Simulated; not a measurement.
# C5H11N: geometry at several levels

Wanted for C5H11N: geometry at several levels.

Program: an electronic-structure code. Level of theory: the levels named in each step. These are calculated values, not measurements.

### 1 The structure to begin with

Bond lengths (14 of 17 bonds, heavy atoms first): C1–C2 1.529 Å, C2–C3 1.533 Å, C3–N4 1.451 Å, N4–C5 1.452 Å, C1–C6 1.527 Å, C5–C6 1.533 Å, C1–H7 1.093 Å, C1–H8 1.092 Å, C2–H9 1.094 Å, C2–H10 1.091 Å, C3–H11 1.095 Å, C3–H12 1.093 Å, N4–H13 1.017 Å, C5–H14 1.093 Å. Angles (14 of 33 angles, heavy atoms first): C1–C2–C3 109.6°, C2–C1–C6 110.0°, C2–C3–N4 113.0°, C3–N4–C5 111.3°, N4–C5–C6 113.0°, C1–C6–C5 109.7°, C1–C2–H9 109.5°, C1–C2–H10 110.5°, C3–C2–H9 109.3°, C3–C2–H10 110.0°, C2–C1–H7 109.2°, C2–C1–H8 110.3°, C6–C1–H7 109.2°, C6–C1–H8 110.2°.

As a file:

```xyz
17

C    -0.6177   -1.3212   -0.2811
C    -1.4412   -0.1408    0.2341
C    -0.7790    1.1746   -0.1932
N     0.5998    1.2840    0.2441
C     1.3939    0.1649   -0.2316
C     0.8279   -1.1952    0.1940
H    -0.6379   -1.3236   -1.3738
H    -1.0482   -2.2635    0.0655
H    -1.4937   -0.1805    1.3258
H    -2.4599   -0.1881   -0.1541
H    -0.7806    1.2454   -1.2855
H    -1.3321    2.0292    0.2047
H     0.6255    1.3019    1.2606
H     2.4149    0.2880    0.1385
H     1.4172    0.2240   -1.3243
H     0.8632   -1.2757    1.2842
H     1.4369   -1.9989   -0.2230
```

### 2 A rough first relaxation, PBE-D4/def2-SVP

This run stands in another session on the same molecule. It ended at:

```xyz
17

C    -0.6241   -1.3339   -0.2717
C    -1.4562   -0.1409    0.2237
C    -0.7892    1.1878   -0.1803
N     0.6097    1.3041    0.2294
C     1.4111    0.1658   -0.2190
C     0.8379   -1.2064    0.1833
H    -0.6570   -1.3624   -1.3858
H    -1.0633   -2.2926    0.0764
H    -1.5402   -0.1811    1.3347
H    -2.4934   -0.1904   -0.1733
H    -0.8243    1.2868   -1.2912
H    -1.3557    2.0526    0.2259
H     0.6574    1.3677    1.2559
H     2.4485    0.2858    0.1592
H     1.4772    0.2181   -1.3317
H     0.8935   -1.3113    1.2919
H     1.4574   -2.0253   -0.2426
```

### 3 Relaxation, HF/STO-3G

Contents of input.yaml:

```yaml
crystal:
  periodic: [false, false, false]
  atoms:
    - { symbol: C, position_ang: [-0.62406147, -1.3338805, -0.271744] }
    - { symbol: C, position_ang: [-1.4562432, -0.14085153, 0.22366312] }
    - { symbol: C, position_ang: [-0.78922029, 1.18783939, -0.18026962] }
    - { symbol: "N", position_ang: [0.60968374, 1.30408186, 0.22939077] }
    - { symbol: C, position_ang: [1.41110294, 0.16580617, -0.21900763] }
    - { symbol: C, position_ang: [0.83789335, -1.20639659, 0.18328089] }
    - { symbol: H, position_ang: [-0.65702527, -1.36239362, -1.38575921] }
    - { symbol: H, position_ang: [-1.0633105, -2.29255298, 0.07643453] }
    - { symbol: H, position_ang: [-1.54015754, -0.1811089, 1.33473526] }
    - { symbol: H, position_ang: [-2.4933943, -0.19043965, -0.17329709] }
    - { symbol: H, position_ang: [-0.82428397, 1.28681562, -1.29116454] }
    - { symbol: H, position_ang: [-1.35570265, 2.05264337, 0.22591374] }
    - { symbol: H, position_ang: [0.65738663, 1.36765903, 1.25586794] }
    - { symbol: H, position_ang: [2.44852134, 0.28581232, 0.15922524] }
    - { symbol: H, position_ang: [1.47717183, 0.2180801, -1.33165041] }
    - { symbol: H, position_ang: [0.89345591, -1.31130076, 1.29191019] }
    - { symbol: H, position_ang: [1.45743344, -2.02528331, -0.2425992] }
basis:
  gaussian: { orbitals: STO-3G }
hamiltonian:
  xc: hf
relax:
  f_tol: 0.004
  max_steps: 150
```

Started as:

```bash
$ dft run input.yaml --threads 4 --pin off --max-ram 10240MiB --backend cpu --events-out ev --progress --plain --runs-dir out
```

Log:

```text
Warning: RAYON_NUM_THREADS=4 ignored (pool sized by the plan → 4); use --threads N
The last accepted step is kept in <dir> (removed where the run ends without a failure and the disk answers)
Engine: dft, x86_64-unknown-linux-gnu
Functional definition: HF
  exchange = exact_x
  correlation = 0
642 factors; integrals over basis functions are off by at most 1.3e-5 eV
mean field evaluation 1: about -6725.0259 eV, gradient 1.9e1 eV
mean field evaluation 2: about -6725.3858 eV, gradient 1.9e1 eV
mean field evaluation 4: about -6726.8200 eV, gradient 1.4e0 eV
mean field evaluation 8: about -6726.8282 eV, gradient 5.6e-6 eV
mean field -6726.82822242 eV, -247.2063775662 hartree, gradient 4.2e-5 eV, S^2 0.000000; 0 other end points of the search recorded, 0 dependent functions left out
the calculation of the forces begins
reference -6726.82822242 eV, -247.2063775662 hartree; 24, 24 occupied and 17, 17 virtual orbitals, 642 factors
relax step   1: F+E_penalty+E_count = -6726.82822242 eV  Δ(F+E_penalty+E_count) = +0.000e0 eV  max|allowed force component| = 1.563e0 eV/Å  Δτ_max = 0.0000 Å  (26 SCF iters, accepted)
these checks for a lower state are left out or cut short: starts, cluster_reference, orbital_swaps, neighbouring_geometries, increment
642 factors; integrals over basis functions are off by at most 1.3e-5 eV
mean field evaluation 16: about -6726.9942 eV, gradient 1.4e-5 eV
mean field -6726.99418964 eV, -247.2124767490 hartree, gradient 1.4e-5 eV, S^2 0.000000; 0 other end points of the search recorded, 0 dependent functions left out
the calculation of the forces begins
reference -6726.99418964 eV, -247.2124767490 hartree; 24, 24 occupied and 17, 17 virtual orbitals, 642 factors
relax step   2: F+E_penalty+E_count = -6726.99418964 eV  Δ(F+E_penalty+E_count) = -1.660e-1 eV  max|allowed force component| = 4.444e-1 eV/Å  Δτ_max = 0.0348 Å  (22 SCF iters, accepted)
these checks for a lower state are left out or cut short: starts, cluster_reference, orbital_swaps, neighbouring_geometries, increment
642 factors; integrals over basis functions are off by at most 1.3e-5 eV
mean field -6727.00019401 eV, -247.2126974054 hartree, gradient 1.5e-5 eV, S^2 0.000000; 0 other end points of the search recorded, 0 dependent functions left out
the calculation of the forces begins
reference -6727.00019401 eV, -247.2126974054 hartree; 24, 24 occupied and 17, 17 virtual orbitals, 642 factors
relax step   3: F+E_penalty+E_count = -6727.00019401 eV  Δ(F+E_penalty+E_count) = -6.004e-3 eV  max|allowed force component| = 9.411e-2 eV/Å  Δτ_max = 0.0205 Å  (22 SCF iters, accepted)
these checks for a lower state are left out or cut short: starts, cluster_reference, orbital_swaps, neighbouring_geometries, increment
642 factors; integrals over basis functions are off by at most 1.3e-5 eV
mean field -6727.00147304 eV, -247.2127444088 hartree, gradient 1.4e-5 eV, S^2 0.000000; 0 other end points of the search recorded, 0 dependent functions left out
the calculation of the forces begins
reference -6727.00147304 eV, -247.2127444088 hartree; 24, 24 occupied and 17, 17 virtual orbitals, 642 factors
relax step   4: F+E_penalty+E_count = -6727.00147304 eV  Δ(F+E_penalty+E_count) = -1.279e-3 eV  max|allowed force component| = 3.009e-2 eV/Å  Δτ_max = 0.0178 Å  (23 SCF iters, accepted)
these checks for a lower state are left out or cut short: starts, cluster_reference, orbital_swaps, neighbouring_geometries, increment
642 factors; integrals over basis functions are off by at most 1.3e-5 eV
mean field evaluation 32: about -6726.6573 eV, gradient 4.6e-4 eV
mean field -6727.00159276 eV, -247.2127488084 hartree, gradient 1.4e-5 eV, S^2 0.000000; 0 other end points of the search recorded, 0 dependent functions left out
the calculation of the forces begins
reference -6727.00159276 eV, -247.2127488084 hartree; 24, 24 occupied and 17, 17 virtual orbitals, 642 factors
relax step   5: F+E_penalty+E_count = -6727.00159276 eV  Δ(F+E_penalty+E_count) = -1.197e-4 eV  max|allowed force component| = 4.782e-3 eV/Å  Δτ_max = 0.0084 Å  (23 SCF iters, accepted)
these checks for a lower state are left out or cut short: starts, cluster_reference, orbital_swaps, neighbouring_geometries, increment
642 factors; integrals over basis functions are off by at most 1.3e-5 eV
mean field -6727.00159678 eV, -247.2127489564 hartree, gradient 1.4e-5 eV, S^2 0.000000; 0 other end points of the search recorded, 0 dependent functions left out
the calculation of the forces begins
reference -6727.00159678 eV, -247.2127489564 hartree; 24, 24 occupied and 17, 17 virtual orbitals, 642 factors
relax step   6: F+E_penalty+E_count = -6727.00159678 eV  Δ(F+E_penalty+E_count) = -4.027e-6 eV  max|allowed force component| = 2.788e-3 eV/Å  Δτ_max = 0.0016 Å  (23 SCF iters, accepted)
642 factors; integrals over basis functions are off by at most 1.3e-5 eV
mean field -6727.00159678 eV, -247.2127489564 hartree, gradient 1.4e-5 eV, S^2 0.000000; 1 other end points of the search recorded, 0 dependent functions left out
the calculation of the forces begins
reference -6727.00159678 eV, -247.2127489564 hartree; 24, 24 occupied and 17, 17 virtual orbitals, 642 factors
Total energy: -6727.00159678 eV, -247.2127489564 hartree
Atom 0 at    -0.626056    -1.337991    -0.271294 Å, force     0.000253     0.000545    -0.000807 eV/Å
Atom 1 at    -1.457918    -0.136883     0.226318 Å, force    -0.000894     0.000329     0.000018 eV/Å
Atom 2 at    -0.796983     1.198882    -0.196439 Å, force     0.000089    -0.001073    -0.000525 eV/Å
Atom 3 at     0.621230     1.328482     0.237227 Å, force     0.000534     0.001113     0.002788 eV/Å
Atom 4 at     1.424094     0.167380    -0.235466 Å, force    -0.000879    -0.000645    -0.000516 eV/Å
Atom 5 at     0.842130    -1.205060     0.185906 Å, force     0.000812    -0.000476    -0.000017 eV/Å
Atom 6 at    -0.662285    -1.374874    -1.358386 Å, force    -0.000124    -0.000268     0.000026 eV/Å
Atom 7 at    -1.051145    -2.267430     0.101862 Å, force    -0.000095    -0.000216     0.000371 eV/Å
Atom 8 at    -1.534467    -0.173011     1.311478 Å, force     0.000211     0.000186     0.000108 eV/Å
Atom 9 at    -2.467450    -0.186411    -0.175463 Å, force    -0.000125     0.000078    -0.000046 eV/Å
Atom 10 at    -0.823225     1.287436    -1.283345 Å, force     0.000021     0.000064    -0.000248 eV/Å
Atom 11 at    -1.355793     2.038451     0.218490 Å, force     0.000371    -0.000251     0.000215 eV/Å
Atom 12 at     0.623364     1.293952     1.271365 Å, force     0.000067     0.000197    -0.001412 eV/Å
Atom 13 at     2.437681     0.276704     0.151832 Å, force    -0.000419     0.000120     0.000235 eV/Å
Atom 14 at     1.477242     0.219062    -1.323767 Å, force     0.000026     0.000061    -0.000254 eV/Å
Atom 15 at     0.895246    -1.301403     1.268788 Å, force     0.000012     0.000278     0.000112 eV/Å
Atom 16 at     1.443583    -2.002755    -0.244176 Å, force     0.000138    -0.000043    -0.000048 eV/Å
Dipole moment:    -0.118855    -0.259707     0.100036 e Å
```

Wall time 2.8 s (4 threads of Intel Xeon Platinum 8488C (Sapphire Rapids), shared host); peak memory 0.11 GiB.

Step by step:

| step | E - E(step 1) (eV) | largest force component (eV/Å) |
| --- | --- | --- |
| 1 | 0.0000 | 1.5633 |
| 2 | -0.1660 | 0.4444 |
| 3 | -0.1720 | 0.0941 |
| 4 | -0.1733 | 0.0301 |
| 5 | -0.1734 | 0.0048 |
| 6 | -0.1734 | 0.0028 |

Step 1 is the start.

Before: Bond lengths (14 of 17 bonds, heavy atoms first): C1–C2 1.537 Å, C2–C3 1.541 Å, C3–N4 1.462 Å, N4–C5 1.463 Å, C1–C6 1.536 Å, C5–C6 1.541 Å, C1–H7 1.115 Å, C1–H8 1.111 Å, C2–H9 1.115 Å, C2–H10 1.112 Å, C3–H11 1.116 Å, C3–H12 1.111 Å, N4–H13 1.030 Å, C5–H14 1.111 Å. Angles (14 of 33 angles, heavy atoms first): C1–C2–C3 110.5°, C2–C1–C6 110.8°, C2–C3–N4 114.2°, C3–N4–C5 112.1°, N4–C5–C6 114.2°, C1–C6–C5 110.5°, C1–C2–H9 109.5°, C1–C2–H10 110.8°, C3–C2–H9 109.0°, C3–C2–H10 110.4°, C2–C1–H7 109.0°, C2–C1–H8 110.8°, C6–C1–H7 109.0°, C6–C1–H8 110.8°.

After: Bond lengths (14 of 17 bonds, heavy atoms first): C1–C2 1.543 Å, C2–C3 1.549 Å, C3–N4 1.489 Å, N4–C5 1.489 Å, C1–C6 1.543 Å, C5–C6 1.549 Å, C1–H7 1.088 Å, C1–H8 1.088 Å, C2–H9 1.088 Å, C2–H10 1.088 Å, C3–H11 1.091 Å, C3–H12 1.091 Å, N4–H13 1.035 Å, C5–H14 1.091 Å. Angles (14 of 33 angles, heavy atoms first): C1–C2–C3 110.7°, C2–C1–C6 110.5°, C2–C3–N4 113.7°, C3–N4–C5 110.7°, N4–C5–C6 113.7°, C1–C6–C5 110.7°, C1–C2–H9 109.5°, C1–C2–H10 110.2°, C3–C2–H9 109.3°, C3–C2–H10 109.5°, C2–C1–H7 109.3°, C2–C1–H8 110.1°, C6–C1–H7 109.3°, C6–C1–H8 110.1°.

### 4 Relaxation, HF/6-31G*

Edit input.yaml of step 3 so:

```diff
@@ -21,3 +21,3 @@
 basis:
-  gaussian: { orbitals: STO-3G }
+  gaussian: { orbitals: "6-31G*" }
 hamiltonian:
```

Started as:

```bash
$ dft run input.yaml --threads 4 --pin off --max-ram 10240MiB --backend cpu --events-out ev --progress --plain --runs-dir out
```

Log:

```text
Warning: RAYON_NUM_THREADS=4 ignored (pool sized by the plan → 4); use --threads N
[... 5 set-up lines as earlier in the session ...]
1367 factors; integrals over basis functions are off by at most 3.9e-4 eV
mean field evaluation 1: about -6804.5363 eV, gradient 3.3e1 eV
mean field evaluation 2: about -6804.6528 eV, gradient 3.3e1 eV
mean field evaluation 4: about -6807.7524 eV, gradient 4.6e0 eV
mean field evaluation 8: about -6807.8057 eV, gradient 1.7e-1 eV
mean field -6807.80586260 eV, -250.1822509540 hartree, gradient 1.2e-5 eV, S^2 0.000000; 0 other end points of the search recorded, 0 dependent functions left out
the calculation of the forces begins
reference -6807.80586260 eV, -250.1822509540 hartree; 24, 24 occupied and 88, 88 virtual orbitals, 1367 factors
relax step   1: F+E_penalty+E_count = -6807.80586260 eV  Δ(F+E_penalty+E_count) = +0.000e0 eV  max|allowed force component| = 1.169e0 eV/Å  Δτ_max = 0.0000 Å  (34 SCF iters, accepted)
these checks for a lower state are left out or cut short: starts, cluster_reference, orbital_swaps, neighbouring_geometries, increment
1367 factors; integrals over basis functions are off by at most 3.6e-4 eV
mean field evaluation 16: about -6807.9380 eV, gradient 1.3e-4 eV
mean field -6807.93797380 eV, -250.1871059509 hartree, gradient 1.9e-5 eV, S^2 0.000000; 0 other end points of the search recorded, 0 dependent functions left out
the calculation of the forces begins
reference -6807.93797380 eV, -250.1871059509 hartree; 24, 24 occupied and 88, 88 virtual orbitals, 1367 factors
relax step   2: F+E_penalty+E_count = -6807.93797380 eV  Δ(F+E_penalty+E_count) = -1.321e-1 eV  max|allowed force component| = 2.890e-1 eV/Å  Δτ_max = 0.0284 Å  (31 SCF iters, accepted)
these checks for a lower state are left out or cut short: starts, cluster_reference, orbital_swaps, neighbouring_geometries, increment
1367 factors; integrals over basis functions are off by at most 3.5e-4 eV
mean field -6807.94589920 eV, -250.1873972040 hartree, gradient 1.9e-5 eV, S^2 0.000000; 0 other end points of the search recorded, 0 dependent functions left out
the calculation of the forces begins
reference -6807.94589920 eV, -250.1873972040 hartree; 24, 24 occupied and 88, 88 virtual orbitals, 1367 factors
relax step   3: F+E_penalty+E_count = -6807.94589920 eV  Δ(F+E_penalty+E_count) = -7.925e-3 eV  max|allowed force component| = 6.034e-2 eV/Å  Δτ_max = 0.0108 Å  (32 SCF iters, accepted)
these checks for a lower state are left out or cut short: starts, cluster_reference, orbital_swaps, neighbouring_geometries, increment
1367 factors; integrals over basis functions are off by at most 3.5e-4 eV
mean field evaluation 32: about -6807.9460 eV, gradient 1.4e-5 eV
mean field -6807.94595798 eV, -250.1873993641 hartree, gradient 1.4e-5 eV, S^2 0.000000; 0 other end points of the search recorded, 0 dependent functions left out
the calculation of the forces begins
reference -6807.94595798 eV, -250.1873993641 hartree; 24, 24 occupied and 88, 88 virtual orbitals, 1367 factors
relax step   4: F+E_penalty+E_count = -6807.94595798 eV  Δ(F+E_penalty+E_count) = -5.878e-5 eV  max|allowed force component| = 4.681e-2 eV/Å  Δτ_max = 0.0178 Å  (25 SCF iters, accepted)
these checks for a lower state are left out or cut short: starts, cluster_reference, orbital_swaps, neighbouring_geometries, increment
1367 factors; integrals over basis functions are off by at most 3.5e-4 eV
mean field -6807.94619994 eV, -250.1874082561 hartree, gradient 2.7e-5 eV, S^2 0.000000; 0 other end points of the search recorded, 0 dependent functions left out
the calculation of the forces begins
reference -6807.94619994 eV, -250.1874082561 hartree; 24, 24 occupied and 88, 88 virtual orbitals, 1367 factors
relax step   5: F+E_penalty+E_count = -6807.94619994 eV  Δ(F+E_penalty+E_count) = -2.420e-4 eV  max|allowed force component| = 1.529e-2 eV/Å  Δτ_max = 0.0122 Å  (24 SCF iters, accepted)
these checks for a lower state are left out or cut short: starts, cluster_reference, orbital_swaps, neighbouring_geometries, increment
1367 factors; integrals over basis functions are off by at most 3.5e-4 eV
mean field -6807.94622498 eV, -250.1874091765 hartree, gradient 1.1e-5 eV, S^2 0.000000; 0 other end points of the search recorded, 0 dependent functions left out
the calculation of the forces begins
reference -6807.94622498 eV, -250.1874091765 hartree; 24, 24 occupied and 88, 88 virtual orbitals, 1367 factors
relax step   6: F+E_penalty+E_count = -6807.94622498 eV  Δ(F+E_penalty+E_count) = -2.505e-5 eV  max|allowed force component| = 1.254e-2 eV/Å  Δτ_max = 0.0028 Å  (24 SCF iters, accepted)
these checks for a lower state are left out or cut short: starts, cluster_reference, orbital_swaps, neighbouring_geometries, increment
1367 factors; integrals over basis functions are off by at most 3.5e-4 eV
mean field -6807.94622867 eV, -250.1874093121 hartree, gradient 5.7e-5 eV, S^2 0.000000; 0 other end points of the search recorded, 0 dependent functions left out
the calculation of the forces begins
reference -6807.94622867 eV, -250.1874093121 hartree; 24, 24 occupied and 88, 88 virtual orbitals, 1367 factors
relax step   7: F+E_penalty+E_count = -6807.94622867 eV  Δ(F+E_penalty+E_count) = -3.690e-6 eV  max|allowed force component| = 3.470e-4 eV/Å  Δτ_max = 0.0008 Å  (20 SCF iters, accepted)
1367 factors; integrals over basis functions are off by at most 3.5e-4 eV
mean field -6807.94622867 eV, -250.1874093121 hartree, gradient 5.7e-5 eV, S^2 0.000000; 1 other end points of the search recorded, 0 dependent functions left out
the calculation of the forces begins
reference -6807.94622867 eV, -250.1874093121 hartree; 24, 24 occupied and 88, 88 virtual orbitals, 1367 factors
Total energy: -6807.94622867 eV, -250.1874093121 hartree
Atom 0 at    -0.623101    -1.331617    -0.271556 Å, force    -0.000001    -0.000003    -0.000177 eV/Å
Atom 1 at    -1.450851    -0.140411     0.221434 Å, force     0.000032    -0.000030    -0.000050 eV/Å
Atom 2 at    -0.789895     1.181655    -0.182307 Å, force     0.000179     0.000314     0.000080 eV/Å
Atom 3 at     0.602386     1.288327     0.226137 Å, force    -0.000089    -0.000201    -0.000186 eV/Å
Atom 4 at     1.406774     0.161488    -0.220903 Å, force     0.000130     0.000347     0.000074 eV/Å
Atom 5 at     0.834737    -1.201873     0.181276 Å, force    -0.000050     0.000008    -0.000046 eV/Å
Atom 6 at    -0.658183    -1.365997    -1.359529 Å, force     0.000019     0.000036     0.000113 eV/Å
Atom 7 at    -1.050508    -2.265337     0.082823 Å, force    -0.000012    -0.000026     0.000089 eV/Å
Atom 8 at    -1.534256    -0.182118     1.306904 Å, force    -0.000062     0.000054     0.000025 eV/Å
Atom 9 at    -2.462792    -0.188693    -0.173305 Å, force    -0.000033    -0.000146     0.000014 eV/Å
Atom 10 at    -0.825093     1.286797    -1.264240 Å, force     0.000021    -0.000042    -0.000061 eV/Å
Atom 11 at    -1.333913     2.024454     0.230937 Å, force    -0.000092    -0.000045    -0.000067 eV/Å
Atom 12 at     0.655270     1.364432     1.224389 Å, force    -0.000006    -0.000020     0.000283 eV/Å
Atom 13 at     2.413242     0.284218     0.165097 Å, force     0.000019    -0.000099    -0.000069 eV/Å
Atom 14 at     1.478513     0.216967    -1.304716 Å, force    -0.000047    -0.000013    -0.000055 eV/Å
Atom 15 at     0.888022    -1.307060     1.264345 Å, force     0.000081    -0.000014     0.000022 eV/Å
Atom 16 at     1.438899    -2.000699    -0.241856 Å, force    -0.000088    -0.000117     0.000012 eV/Å
Dipole moment:    -0.097378    -0.214356     0.123629 e Å
```

Run time: 7.9 s. Hardware: 4 threads of Intel Xeon Platinum 8488C (Sapphire Rapids), shared host; peak memory 0.28 GiB.

Relaxation path:

```csv
step,energy from step 1 (eV),largest force component (eV/Å)
1,0.0000,1.1692
2,-0.1321,0.2890
3,-0.1400,0.0603
4,-0.1401,0.0468
5,-0.1403,0.0153
6,-0.1404,0.0125
7,-0.1404,0.0003
```

Step 1 is the start.

Before: Bond lengths (14 of 17 bonds, heavy atoms first): C1–C2 1.537 Å, C2–C3 1.541 Å, C3–N4 1.462 Å, N4–C5 1.463 Å, C1–C6 1.536 Å, C5–C6 1.541 Å, C1–H7 1.115 Å, C1–H8 1.111 Å, C2–H9 1.115 Å, C2–H10 1.112 Å, C3–H11 1.116 Å, C3–H12 1.111 Å, N4–H13 1.030 Å, C5–H14 1.111 Å. Angles (14 of 33 angles, heavy atoms first): C1–C2–C3 110.5°, C2–C1–C6 110.8°, C2–C3–N4 114.2°, C3–N4–C5 112.1°, N4–C5–C6 114.2°, C1–C6–C5 110.5°, C1–C2–H9 109.5°, C1–C2–H10 110.8°, C3–C2–H9 109.0°, C3–C2–H10 110.4°, C2–C1–H7 109.0°, C2–C1–H8 110.8°, C6–C1–H7 109.0°, C6–C1–H8 110.8°.

After: Bond lengths (14 of 17 bonds, heavy atoms first): C1–C2 1.532 Å, C2–C3 1.532 Å, C3–N4 1.455 Å, N4–C5 1.455 Å, C1–C6 1.532 Å, C5–C6 1.532 Å, C1–H7 1.089 Å, C1–H8 1.086 Å, C2–H9 1.089 Å, C2–H10 1.087 Å, C3–H11 1.088 Å, C3–H12 1.085 Å, N4–H13 1.003 Å, C5–H14 1.085 Å. Angles (14 of 33 angles, heavy atoms first): C1–C2–C3 110.7°, C2–C1–C6 110.7°, C2–C3–N4 113.7°, C3–N4–C5 112.7°, N4–C5–C6 113.7°, C1–C6–C5 110.7°, C1–C2–H9 109.4°, C1–C2–H10 110.6°, C3–C2–H9 109.2°, C3–C2–H10 110.1°, C2–C1–H7 109.2°, C2–C1–H8 110.5°, C6–C1–H7 109.2°, C6–C1–H8 110.5°.

(Part 1 of 2 ends here.)
